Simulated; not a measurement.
**Grey tin (α-Sn): LA phonon frequency at L by level of theory**

No measured value is used here.

```
level (code)     value (cm⁻¹)  cell (Å³/atom)
---------------  ------------  --------------
LDA              [?]           33.89
PBE              126           36.84
PBEsol           130           34.94
r²SCAN           136           35.38
```

Some entries are withheld; supply them.


- LDA, value (cm⁻¹): 133

LDA, PBE, PBEsol, r²SCAN: the solid has no gap at this level, which affects its response. Each level is taken at its own relaxed cell. Cutoffs differ between the levels. The program's density-functional and Hartree–Fock values are scalar-relativistic unless marked +SOC, with PAW data made under PBE.
